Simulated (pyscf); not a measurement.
Elementary routes open to H₂Ga–AsH₂ + SiH₄ in the gas phase (singlet surface):
A. H₃Si–GaH–AsH₂ + H₂ (Ga–H, H–Si broken; Ga–Si, H–H formed)
B. H₃Si–AsH–GaH₂ + H₂ (As–H, H–Si broken; As–Si, H–H formed)

Single points on ωB97X-D3(BJ)/def2-SVP structures (PySCF, gas phase).

### Question
Rank the routes by free-energy barrier at 1200 K, lowest first, for ωB97M-D3(BJ)/def2-TZVP energies (ideal gas, 1 atm, RRHO with modes under 100 cm⁻¹ raised to 100, one conformer, R ln 2 for chiral ones without a mode under 150 cm⁻¹).

### Answer
A (68.0 kcal/mol), B (97.5 kcal/mol)

Route A is the fastest of these, ahead of the next by 29.5 kcal/mol. The products of B have the lower electronic energy at ωB97X-D3(BJ)/def2-SVP, so the faster route isn't the one to the lower-energy products. At 298 K A is still the fastest. A: On the reactant side the descent ends in a complex, 6.4 kcal/mol under the separated species and 32.6 kcal/mol under the saddle at ωB97X-D3(BJ)/def2-TZVP. B: On the reactant side the descent ends in a complex (not fully relaxed), 6.5 kcal/mol under the separated species and 63.7 kcal/mol under the saddle at ωB97X-D3(BJ)/def2-TZVP. Only these routes are compared; each barrier is that of the saddle found, and lower ones may exist. Elements up to Kr have no core potential and no relativistic terms here.
